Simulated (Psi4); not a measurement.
**CH5B (BH2Me): DLPNO-CCSD/6-311G (density fitting, density fitting for correlation, pno convergence tight)**

What is the energy change on altering one bond length of CH5B (BH2Me) at DLPNO-CCSD/6-311G (density fitting, density fitting for correlation, pno convergence tight)? 

The calculation is run with Psi4 1.11.

## (1) Starting point

CH5B has 7 atoms, charge 0, and is taken as a singlet. As SMILES, `[H]B([H])C`. The shape is that of a GFN2-xTB optimisation.

Bond lengths: B1–C4 1.565 Å, B1–H2 1.170 Å, B1–H3 1.170 Å, C4–H5 1.093 Å, C4–H6 1.087 Å, C4–H7 1.088 Å. Angles: B1–C4–H5 107.0°, B1–C4–H6 114.5°, B1–C4–H7 113.9°, H2–B1–C4 120.0°, H3–B1–C4 120.6°, H5–C4–H6 106.4°, H5–C4–H7 105.8°, H6–C4–H7 108.6°, H2–B1–H3 119.4°.

## (2) The energy at DLPNO-CCSD/6-311G (density fitting, density fitting for correlation, pno convergence tight)

ch5b.xyz reads:

```xyz
7
CH5B
B      0.444840     0.781100     0.006260
H      1.614940     0.782320     0.008990
H     -0.129680     1.798100    -0.061390
C     -0.337160    -0.573970     0.039720
H     -0.405600    -0.929380    -0.991140
H     -1.358290    -0.496260     0.405500
H      0.170950    -1.361910     0.592050
```

run.py reads:

```python
import psi4

psi4.set_memory(1600000000)
psi4.set_num_threads(1)
psi4.set_output_file('run.log', False)

with open('ch5b.xyz') as f:
    atoms = ''.join(f.readlines()[2:])
mol = psi4.geometry('0 1\n' + atoms + 'symmetry c1\nno_reorient\nno_com')

psi4.set_options({
    'basis': '6-311G',
    'scf_type': 'df',
    'freeze_core': True,
    'pno_convergence': 'tight',
})

energy_value = psi4.energy("dlpno-ccsd")
print('E =', round(energy_value, 9))
```

Command:

```bash
$ python run.py
```

run.log:

```text
[...]
  Running in c1 symmetry.
[...]
  Nuclear repulsion =   31.931012594416508
[...]
  Multiplicity = 1
[...]
  Nalpha       = 8
  Nbeta        = 8
[...]
    Number of basis functions: 41
[...]
   @DF-RHF iter   1:   -65.36070870376784   -6.91277e-01   8.00878e-03 ADIIS/DIIS
[...]
    Orbital Energies [Eh]
    ---------------------
    Doubly Occupied:
       1A    -11.198764     2A     -7.601494     3A     -0.955471
       4A     -0.675075     5A     -0.572792     6A     -0.547671
       7A     -0.475594     8A     -0.464926
[...]
  @DF-RHF Final Energy:   -65.42876195334958
   => Energetics <=
    Nuclear Repulsion Energy =             31.9310125944165080
    One-Electron Energy =                -149.7359749702337410
    Two-Electron Energy =                  52.3762004224676616
    Total Energy =                        -65.4287619533495786
[...]
 Multipole Moments:
 ------------------------------------------------------------------------------------
     Multipole            Electronic (a.u.)      Nuclear  (a.u.)        Total (a.u.)
 ------------------------------------------------------------------------------------
 L = 1.  Multiply by 2.5417464519 to convert [e a0] to [Debye]
 Dipole X            :         -0.2478907            0.1768028           -0.0710879
 Dipole Y            :         -0.6246231            0.4810298           -0.1435933
 Dipole Z            :         -0.4602647            0.4225995           -0.0376653
 Magnitude           :                                                    0.1645941
[...]
   * WARNING: This answer will likely vary from one obtained by a energy('dlpno-mp2') call
                due to lack of a semi-canonical MP2 prescreening step in DLPNO-MP2, as well
[...]
  @LCCSD iter  10:  -0.180665921791 -2.091e-07  5.553e-07  9.136e-08        0
[...]
```

Standard output:

```text
E = -65.609470717
```

It took 3.6 s on 1 thread of AMD EPYC 9R45 (Zen 5), shared host; peak memory 0.24 GiB.

## (3) The distorted shape at the same level

ch5b.sdf reads:

```

     RDKit          3D

  7  6  0  0  0  0  0  0  0  0999 V2000
    0.2108    0.7809    0.0057 B   0  0  0  0  0  0  0  0  0  0  0  0
    1.6149    0.7823    0.0090 H   0  0  0  0  0  0  0  0  0  0  0  0
   -0.3637    1.7979   -0.0619 H   0  0  0  0  0  0  0  0  0  0  0  0
   -0.5712   -0.5742    0.0392 C   0  0  0  0  0  0  0  0  0  0  0  0
   -0.6396   -0.9296   -0.9917 H   0  0  0  0  0  0  0  0  0  0  0  0
   -1.5923   -0.4965    0.4050 H   0  0  0  0  0  0  0  0  0  0  0  0
   -0.0630   -1.3622    0.5915 H   0  0  0  0  0  0  0  0  0  0  0  0
  2  1  1  0
  3  1  1  0
  4  1  1  0
  5  4  1  0
  6  4  1  0
  7  4  1  0
M  END
$$$$
```

run_ase.py reads:

```python
import numpy as np
from ase.calculators.psi4 import Psi4
from ase.io import read

a = read('ch5b.sdf')
calc = Psi4(atoms=a, method='dlpno-ccsd', basis='6-311G', memory='1600MB', num_threads=1, charge=0, multiplicity=1, label='psi4-calc')
calc.psi4.set_options({'scf_type': 'df', 'freeze_core': True, 'pno_convergence': 'tight'})
a.calc = calc

print(f'energy: {a.get_potential_energy():.6f} eV')
```

Command:

```bash
$ python run_ase.py
```

psi4-calc.dat:

```text
[...]
  Running in c1 symmetry.
[...]
  Nuclear repulsion =   31.397585218794848
[...]
  Multiplicity = 1
[...]
  Nalpha       = 8
  Nbeta        = 8
[...]
    Number of basis functions: 41
[...]
   @DF-RHF iter   1:   -65.34701219604098   -7.38415e-01   8.02182e-03 DIIS/ADIIS
[...]
    Orbital Energies [Eh]
    ---------------------
    Doubly Occupied:
       1A    -11.204729     2A     -7.630090     3A     -0.960715
       4A     -0.662401     5A     -0.570756     6A     -0.552271
       7A     -0.481074     8A     -0.439697
[...]
  @DF-RHF Final Energy:   -65.41441877518324
   => Energetics <=
    Nuclear Repulsion Energy =             31.3975852187948483
    One-Electron Energy =                -148.6205391311344215
    Two-Electron Energy =                  51.8085351371563405
    Total Energy =                        -65.4144187751832362
[...]
 Multipole Moments:
 ------------------------------------------------------------------------------------
     Multipole            Electronic (a.u.)      Nuclear  (a.u.)        Total (a.u.)
 ------------------------------------------------------------------------------------
 L = 1.  Multiply by 2.5417464519 to convert [e a0] to [Debye]
 Dipole X            :          0.1836254           -0.4359479           -0.2523225
 Dipole Y            :          0.9765877           -1.1390764           -0.1624888
 Dipole Z            :          0.0777424           -0.1150463           -0.0373039
 Magnitude           :                                                    0.3024249
[...]
   * WARNING: This answer will likely vary from one obtained by a energy('dlpno-mp2') call
                due to lack of a semi-canonical MP2 prescreening step in DLPNO-MP2, as well
[...]
  @LCCSD iter  10:  -0.184126248481 -2.184e-07  6.002e-07  9.604e-08        1
[...]
```

Standard output:

```text
energy: -1785.028521 eV
```

Wall time 3.9 s (1 thread of AMD EPYC 9R45 (Zen 5), shared host); peak memory 0.24 GiB.

## (4) Summary of results

Level: DLPNO-CCSD/6-311G (density fitting, density fitting for correlation, pno convergence tight), 2 core orbitals frozen.

| quantity | value |
| --- | --- |
| first shape: total energy | -65.60947 Eh |
| first shape: HOMO energy (Hartree–Fock orbitals) | -12.65 eV |
| first shape: LUMO energy (Hartree–Fock orbitals) | 2.52 eV |
| first shape: HOMO–LUMO gap (Hartree–Fock orbitals) | 15.17 eV |
| first shape: correlation energy (2 core orbitals frozen) | -180.7 mEh |
| first shape: T1 diagnostic | 0.008 |
| distorted shape: total energy | -65.59859 Eh |
| distorted shape: HOMO energy (Hartree–Fock orbitals) | -11.96 eV |
| distorted shape: LUMO energy (Hartree–Fock orbitals) | 2.40 eV |
| distorted shape: HOMO–LUMO gap (Hartree–Fock orbitals) | 14.36 eV |
| distorted shape: correlation energy (2 core orbitals frozen) | -184.2 mEh |
| distorted shape: T1 diagnostic | 0.008 |
| energy change with the B1–H2 bond stretched from 1.170 to 1.404 Å | 0.296 eV |

In words: With the B1–H2 bond stretched from 1.170 to 1.404 Å the energy rises by 0.30 eV (6.8 kcal/mol). The first shape isn't relaxed at this level, so the change isn't measured from a minimum.
